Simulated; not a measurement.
Born–Oppenheimer molecular dynamics of F₂H₂Si (5 atoms, charge 0, multiplicity 1). It starts from a relaxed structure.

All numbers below come from an electronic-structure code, RKS r2SCANh-D4/def2-SVP.

```yaml
ensemble: NVE (velocity Verlet)
time_step: 0.5 fs
steps_asked: 150
starting_velocities_drawn_for: 100 K
seed: 865569
```

First frame:

```xyz
5
Properties=species:S:1:pos:R:3
Si 0.013 -0.022 -0.017
F 0.000 0.000 1.592
H 1.415 0.035 -0.478
F -0.750 1.299 -0.530
H -0.737 -1.207 -0.478
```

Q: What does the run give?

A: All steps were run.

* steps done: 150
* time covered: 75 fs
* mean temperature over the second half: 54 K
* spread of the potential energy over the second half: 1.3 meV per atom
* mean potential energy of the second half above the start: 3.6 meV per atom

The conserved energy stayed within 0.016 meV per atom of its start (net change 0.014 meV per atom), so the integration is sound. Over the second half the temperature averaged 0.54 of the 100 K drawn at the start: a run that starts near a minimum puts about half its kinetic energy into the potential. A run of 0.075 ps of so small a system gives no equilibrium averages.

Q: What happens to the structure?

A: The same pairs are bonded in the first frame and the last. Pairs count as bonded within 1.25 times the sum of covalent radii (0.12 Å more for H–H). Another seed would give other details.

Q: How do temperature and energy run in time?

A: 
```json
{"time (fs)": "0", "T (K)": "100", "potential energy less start (eV)": "0.000", "conserved less start (meV/atom)": "0.00"}
{"time (fs)": "2.5", "T (K)": "82", "potential energy less start (eV)": "0.007", "conserved less start (meV/atom)": "0.01"}
{"time (fs)": "5", "T (K)": "55", "potential energy less start (eV)": "0.018", "conserved less start (meV/atom)": "0.01"}
{"time (fs)": "7.5", "T (K)": "34", "potential energy less start (eV)": "0.026", "conserved less start (meV/atom)": "0.01"}
{"time (fs)": "10", "T (K)": "24", "potential energy less start (eV)": "0.030", "conserved less start (meV/atom)": "0.01"}
{"time (fs)": "12.5", "T (K)": "43", "potential energy less start (eV)": "0.022", "conserved less start (meV/atom)": "0.01"}
{"time (fs)": "15", "T (K)": "67", "potential energy less start (eV)": "0.013", "conserved less start (meV/atom)": "0.00"}
{"time (fs)": "17.5", "T (K)": "69", "potential energy less start (eV)": "0.012", "conserved less start (meV/atom)": "0.01"}
{"time (fs)": "20", "T (K)": "59", "potential energy less start (eV)": "0.016", "conserved less start (meV/atom)": "0.00"}
{"time (fs)": "22.5", "T (K)": "32", "potential energy less start (eV)": "0.026", "conserved less start (meV/atom)": "0.01"}
{"time (fs)": "25", "T (K)": "10", "potential energy less start (eV)": "0.035", "conserved less start (meV/atom)": "0.02"}
{"time (fs)": "27.5", "T (K)": "18", "potential energy less start (eV)": "0.032", "conserved less start (meV/atom)": "0.01"}
{"time (fs)": "30", "T (K)": "39", "potential energy less start (eV)": "0.024", "conserved less start (meV/atom)": "0.01"}
{"time (fs)": "32.5", "T (K)": "56", "potential energy less start (eV)": "0.017", "conserved less start (meV/atom)": "0.01"}
{"time (fs)": "35", "T (K)": "66", "potential energy less start (eV)": "0.013", "conserved less start (meV/atom)": "0.00"}
{"time (fs)": "37.5", "T (K)": "51", "potential energy less start (eV)": "0.019", "conserved less start (meV/atom)": "0.01"}
{"time (fs)": "40", "T (K)": "35", "potential energy less start (eV)": "0.025", "conserved less start (meV/atom)": "0.01"}
{"time (fs)": "42.5", "T (K)": "37", "potential energy less start (eV)": "0.024", "conserved less start (meV/atom)": "0.01"}
{"time (fs)": "45", "T (K)": "47", "potential energy less start (eV)": "0.021", "conserved less start (meV/atom)": "0.01"}
{"time (fs)": "47.5", "T (K)": "70", "potential energy less start (eV)": "0.012", "conserved less start (meV/atom)": "0.01"}
{"time (fs)": "50", "T (K)": "89", "potential energy less start (eV)": "0.004", "conserved less start (meV/atom)": "0.00"}
{"time (fs)": "52.5", "T (K)": "80", "potential energy less start (eV)": "0.008", "conserved less start (meV/atom)": "0.01"}
{"time (fs)": "55", "T (K)": "62", "potential energy less start (eV)": "0.015", "conserved less start (meV/atom)": "0.01"}
{"time (fs)": "57.5", "T (K)": "46", "potential energy less start (eV)": "0.021", "conserved less start (meV/atom)": "0.01"}
{"time (fs)": "60", "T (K)": "32", "potential energy less start (eV)": "0.026", "conserved less start (meV/atom)": "0.01"}
{"time (fs)": "62.5", "T (K)": "45", "potential energy less start (eV)": "0.021", "conserved less start (meV/atom)": "0.01"}
{"time (fs)": "65", "T (K)": "64", "potential energy less start (eV)": "0.014", "conserved less start (meV/atom)": "0.00"}
{"time (fs)": "67.5", "T (K)": "64", "potential energy less start (eV)": "0.014", "conserved less start (meV/atom)": "0.01"}
{"time (fs)": "70", "T (K)": "59", "potential energy less start (eV)": "0.016", "conserved less start (meV/atom)": "0.01"}
{"time (fs)": "72.5", "T (K)": "42", "potential energy less start (eV)": "0.023", "conserved less start (meV/atom)": "0.01"}
{"time (fs)": "75", "T (K)": "18", "potential energy less start (eV)": "0.032", "conserved less start (meV/atom)": "0.01"}
```

Run time: 4.6 min on 1 thread of Arm Neoverse V1, with other jobs on the host, peak memory 0.11 GiB.
